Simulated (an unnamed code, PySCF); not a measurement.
# CH3F (SMILES CF): values from several kinds of calculation

```tsv
quantity	value	level	conditions
dipole moment	1.85 D	B3LYP/def2-TZVPD, PySCF	[1]
dipole moment	1.91 D	CAM-B3LYP/def2-TZVPD, PySCF	[2]
dipole moment	2.06 D	HF/def2-TZVPD, PySCF	[1]
dipole moment	1.72 D	PBE/def2-TZVPD, PySCF	[1]
dipole moment	1.74 D	PBE/def2-TZVPD, PySCF	[2]
highest occupied level	-9.66 eV	B3LYP/def2-TZVPD, PySCF	[1]
highest occupied level	-9.67 eV	B3LYP/def2-TZVPD, PySCF	[2]
highest occupied level	-11.46 eV	CAM-B3LYP/def2-TZVPD, PySCF	[2]
highest occupied level	-14.46 eV	HF/def2-TZVPD, PySCF	[1]
highest occupied level	-8.06 eV	PBE/def2-TZVPD, PySCF	[1]
mean static polarisability	17.3 bohr³	B3LYP/def2-TZVPD, PySCF	[2]
mean static polarisability	17.3 bohr³	B3LYP/def2-TZVPD, PySCF	[1]
mean static polarisability	17.1 bohr³	CAM-B3LYP/def2-TZVPD, PySCF	[2]
mean static polarisability	15.8 bohr³	HF/def2-TZVPD, PySCF	[1]
mean static polarisability	17.9 bohr³	PBE/def2-TZVPD, PySCF	[1]
orbital gap	9.85 eV	B3LYP/def2-TZVPD, PySCF	[2]
orbital gap	9.85 eV	B3LYP/def2-TZVPD, PySCF	[1]
orbital gap	12.43 eV	CAM-B3LYP/def2-TZVPD, PySCF	[2]
orbital gap	16.44 eV	HF/def2-TZVPD, PySCF	[1]
orbital gap	7.97 eV	PBE/def2-TZVPD, PySCF	[2]
orbital gap	7.97 eV	PBE/def2-TZVPD, PySCF	[1]
atomisation energy	422.8 kcal/mol	CCSD(T)/CBS(cc-pVQZ,cc-pV5Z) + [CCSDT(Q) - CCSD(T)]/cc-pVTZ + [CCSDTQ - CCSDT(Q)]/cc-pVDZ + core + X2C, the unnamed code	[3]
```

[1] gas phase, geometry r2SCAN-D4/def2-TZVP. [2] gas phase, geometry B3LYP-D3(BJ)/def2-TZVP. [3] electronic, to ground-state atoms. No spin-orbit coupling.

Each value carries the errors of the level beside it; levels differ from row to row.

The unnamed code is a first-principles code.
